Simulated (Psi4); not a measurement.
**C2H4OS (thioacetic acid) at wB97X-D/pcseg-1 (sweep point 2)**

What is the vertical electron affinity of C2H4OS (thioacetic acid) at wB97X-D/pcseg-1 (sweep point 2)? 

Program for the calculation: Psi4 1.11.

### 1 Starting point

C2H4OS has 8 atoms, charge 0, and is taken as a singlet. As SMILES, `CC(=O)S`. The shape is that of a PBE0-D4/def2-TZVP optimisation. This is one conformer, not always the lowest.

Bond lengths: C1–C2 1.502 Å, C2–O3 1.197 Å, C2–S4 1.790 Å, C1–H5 1.089 Å, C1–H6 1.091 Å, C1–H7 1.093 Å, S4–H8 1.343 Å. Angles: C1–C2–O3 124.3°, C1–C2–S4 112.8°, O3–C2–S4 122.9°, C2–C1–H5 109.1°, C2–C1–H6 111.9°, C2–C1–H7 108.4°, C2–S4–H8 94.2°, H5–C1–H6 110.6°, H5–C1–H7 108.7°, H6–C1–H7 108.0°.

### 2 A single-point energy at wB97X-D/pcseg-1 (sweep point 2)

job.dat reads:

```
memory 1600 mb

molecule {
  0 1
  C      0.01770673     1.99402011    -0.00351489
  C      0.52653439    -0.77854827    -0.33569095
  O      2.18286044    -1.62686522    -1.62115825
  S     -1.66394165    -2.72254733     1.35599188
  H      1.75355246     3.04427320    -0.34963713
  H     -0.72595719     2.42003997     1.87071548
  H     -1.39456119     2.56830788    -1.39837843
  H     -0.69621290    -4.89871814     0.48167229
  units au
  symmetry c1
}

set puream true
set scf_type pk
set dft_radial_points 99
set dft_spherical_points 590

e, wfn = energy("wb97x-d/pcseg-1", return_wfn=True)
```

Command:

```bash
$ psi4 job.dat job.out -n 1
```

job.out:

```text
[...]
  Running in c1 symmetry.
[...]
  Nuclear repulsion =  154.200136275629688
[...]
  Multiplicity = 1
[...]
  Nalpha       = 20
  Nbeta        = 20
[...]
    Number of basis functions: 80
[...]
   @RKS iter   1:  -551.74302798637837   -3.20308e-01   8.10939e-03 DIIS/ADIIS
[...]
   @RKS iter   9:  -551.93972180339574   -1.59355e-07   8.54946e-07 DIIS
[...]
    Orbital Energies [Eh]
    ---------------------
    Doubly Occupied:
       1A    -89.025409     2A    -19.254892     3A    -10.416431
       4A    -10.309131     5A     -8.072660     6A     -6.026640
       7A     -6.022359     8A     -6.017187     9A     -1.181672
      10A     -0.901546    11A     -0.841011    12A     -0.650178
      13A     -0.575086    14A     -0.557480    15A     -0.552882
      16A     -0.492842    17A     -0.474853    18A     -0.472846
      19A     -0.359615    20A     -0.354538
[...]
  @RKS Final Energy:  -551.93972180339574
   => Energetics <=
    Nuclear Repulsion Energy =            154.2001362756296885
    One-Electron Energy =               -1064.4739931115173022
    Two-Electron Energy =                 391.5071076468340721
    DFT Exchange-Correlation Energy =     -33.1712014866700713
    Empirical Dispersion Energy =          -0.0017711276722115
    VV10 Nonlocal Energy =                  0.0000000000000000
    Total Energy =                       -551.9397218033958552
[...]
 Multipole Moments:
 ------------------------------------------------------------------------------------
     Multipole            Electronic (a.u.)      Nuclear  (a.u.)        Total (a.u.)
 ------------------------------------------------------------------------------------
 L = 1.  Multiply by 2.5417464519 to convert [e a0] to [Debye]
 Dipole X            :         -0.2442048           -0.2074473           -0.4516522
 Dipole Y            :         -3.5947789            4.0221651            0.4273862
 Dipole Z            :          0.3320256           -0.0529574            0.2790682
 Magnitude           :                                                    0.6815627
[...]
```

Wall time 20 s (1 thread of Intel Xeon Platinum 8259CL at 2.50GHz (Skylake/Cascade Lake), shared host); peak memory 0.78 GiB.

### 3 The doublet anion, same level

calc.dat reads:

```
memory 1600 mb

molecule geom {
  -1 2
  C      0.01770673     1.99402011    -0.00351489
  C      0.52653439    -0.77854827    -0.33569095
  O      2.18286044    -1.62686522    -1.62115825
  S     -1.66394165    -2.72254733     1.35599188
  H      1.75355246     3.04427320    -0.34963713
  H     -0.72595719     2.42003997     1.87071548
  H     -1.39456119     2.56830788    -1.39837843
  H     -0.69621290    -4.89871814     0.48167229
  units bohr
  symmetry c1
}

set basis pcseg-1
set reference uks
set puream true
set scf_type pk
set dft_radial_points 99
set dft_spherical_points 590
set maxiter 100

e_tot = energy('wb97x-d')
```

Command:

```bash
$ psi4 -n 1 calc.dat calc.out
```

calc.out:

```text
[...]
  Running in c1 symmetry.
[...]
  Nuclear repulsion =  154.200136275629688
[...]
  Multiplicity = 2
[...]
  Nalpha       = 21
  Nbeta        = 20
[...]
    Number of basis functions: 80
[...]
   @UKS iter   1:  -551.53907639297597   -1.16357e-01   1.01466e-02 ADIIS/DIIS
[...]
   @UKS iter  14:  -551.88122725257438   -1.63281e-07   7.55415e-07 DIIS
[...]
   @S^2 Observed:                7.538537164E-01
[...]
    Orbital Energies [Eh]
    ---------------------
    Alpha Occupied:
       1A    -88.802252     2A    -18.953108     3A    -10.093401
       4A    -10.090607     5A     -7.846896     6A     -5.801391
       7A     -5.796472     8A     -5.792056     9A     -0.896251
      10A     -0.661748    11A     -0.612916    12A     -0.415885
      13A     -0.337346    14A     -0.328833    15A     -0.295095
      16A     -0.265707    17A     -0.243566    18A     -0.235237
      19A     -0.141988    20A     -0.096486    21A      0.073046
    Alpha Virtual:
      22A      0.270509    23A      0.306561    24A      0.328242
      25A      0.358022    26A      0.364092    27A      0.457339
[...]
  @UKS Final Energy:  -551.88122725257438
   => Energetics <=
    Nuclear Repulsion Energy =            154.2001362756296885
    One-Electron Energy =               -1074.2013280314458825
    Two-Electron Energy =                 401.4741990975163617
    DFT Exchange-Correlation Energy =     -33.3524634666023871
    Empirical Dispersion Energy =          -0.0017711276722115
    VV10 Nonlocal Energy =                  0.0000000000000000
    Total Energy =                       -551.8812272525743765
[...]
 Multipole Moments:
 ------------------------------------------------------------------------------------
     Multipole            Electronic (a.u.)      Nuclear  (a.u.)        Total (a.u.)
 ------------------------------------------------------------------------------------
 L = 1.  Multiply by 2.5417464519 to convert [e a0] to [Debye]
 Dipole X            :         -0.3505425           -0.2074473           -0.5579898
 Dipole Y            :         -3.9766709            4.0221651            0.0454942
 Dipole Z            :          0.5176812           -0.0529574            0.4647238
 Magnitude           :                                                    0.7275923
[...]
```

Wall time 38 s (1 thread of Intel Xeon Platinum 8259CL at 2.50GHz (Skylake/Cascade Lake), shared host); peak memory 0.78 GiB.

### 4 Results

At wB97X-D/pcseg-1 (sweep point 2):

```
                                         quantity          value
                     singlet C2H4OS: total energy  -551.93972 Eh
                    singlet C2H4OS: dipole moment         1.73 D
                      singlet C2H4OS: HOMO energy       -9.65 eV
                      singlet C2H4OS: LUMO energy        1.21 eV
                    singlet C2H4OS: HOMO–LUMO gap       10.86 eV
                singlet C2H4OS: dispersion energy   -4.65 kJ/mol
                      doublet anion: total energy  -551.88123 Eh
doublet anion: HOMO energy (highest over α and β)        1.99 eV
 doublet anion: LUMO energy (lowest over α and β)        7.36 eV
                 doublet anion: dispersion energy   -4.65 kJ/mol
                              doublet anion: ⟨S²⟩          0.754
vertical electron affinity (to the doublet anion)      -1.592 eV
```

The anion lies 1.59 eV (154 kJ/mol) above the neutral: the electron isn't bound at this level, and such a value depends on the basis. Without diffuse functions anions come out too high. The HOMO (doublet anion) lies at positive energy, 1.99 eV; only total energies tell whether the electron is bound.
